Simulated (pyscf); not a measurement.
**Four-centre exchange: H₃C–ZnH + ammonia (NH₃) → H₃C–Zn–NH₂ + hydrogen (H₂)**

Gas phase, singlet surface, charge 0. Bonds broken: Zn2–H6, N7–H8. Bonds formed: Zn2–N7, H6–H8. Structures and frequencies: ωB97X-D3(BJ)/def2-SVP in PySCF.

Transition state (Å):

```xyz
10

C     -2.2027    -1.1444     0.3322
Zn    -0.7921     0.1349    -0.0822
H     -1.8036    -2.1584     0.4991
H     -2.9325    -1.2058    -0.4926
H     -2.7573    -0.8460     1.2370
H     -0.8188     2.1198    -0.0613
N      0.9935     0.7927    -0.6471
H      0.1035     1.8074    -0.3631
H      1.8047     0.6854    -0.0359
H      1.3161     0.6729    -1.6086
```

One imaginary mode, 1355i cm⁻¹; descent along it reached the two sides named, in the forms told below.

```
bond    change  reactant side (Å)  saddle  product side
------  ------  -----------------  ------  ------------
Zn2–H6  breaks              1.577   1.985           4.0
N7–H8   breaks              1.020   1.379         2.489
Zn2–N7   forms              2.249   1.985         1.820
H6–H8    forms                3.0   1.019         0.766
```

Electronic energies relative to the separated reactants (kcal/mol):

```json
[
 {"level": "ωB97X-D3(BJ)/def2-TZVP", "barrier": "25.1", "reaction energy": "-0.1", "reverse barrier": "25.2"},
 {"level": "PBE/def2-TZVP", "barrier": "22.4", "reaction energy": "+0.5", "reverse barrier": "21.9"},
 {"level": "r²SCAN/def2-TZVP", "barrier": "22.4", "reaction energy": "-0.4", "reverse barrier": "22.7"},
 {"level": "B3LYP-D3(BJ)/def2-TZVP", "barrier": "25.2", "reaction energy": "+0.4", "reverse barrier": "24.8"},
 {"level": "PBE0-D3(BJ)/def2-TZVP", "barrier": "23.2", "reaction energy": "+1.2", "reverse barrier": "21.9"},
 {"level": "M06-2X/def2-TZVP", "barrier": "22.1", "reaction energy": "-2.1", "reverse barrier": "24.2"},
 {"level": "ωB97M-D3(BJ)/def2-TZVP", "barrier": "26.5", "reaction energy": "+1.6", "reverse barrier": "24.9"},
 {"level": "HF/def2-TZVP", "barrier": "37.3", "reaction energy": "+5.1", "reverse barrier": "32.2"}
]
```

With ωB97M-D3(BJ)/def2-TZVP energies and thermal terms (ideal gas, 1 atm, RRHO with modes under 100 cm⁻¹ raised to 100, one conformer, R ln 2 for rigid chiral ones), in kcal/mol:

```
T (K)   ΔH‡   ΔG‡    ΔH    ΔG
-----  ----  ----  ----  ----
298    24.3  33.0  -1.0  -0.8
600    24.8  41.6  +0.4  -1.2
900    25.6  49.9  +1.5  -2.3
1200   26.6  57.8  +2.2  -3.7
```

On the reactant side the descent ends in an adduct with a N–Zn contact, 11.4 kcal/mol under the separated species and 36.5 kcal/mol under the saddle at ωB97X-D3(BJ)/def2-TZVP. What is counted as formed (N–Zn) is already present as a longer contact in the reactant adduct; forming that adduct is a step of its own. At the saddle there is also a short H–Zn contact that neither side keeps. This is the saddle that the search found; another between the same sides may lie lower. Elements up to Kr have no core potential and no relativistic terms here.
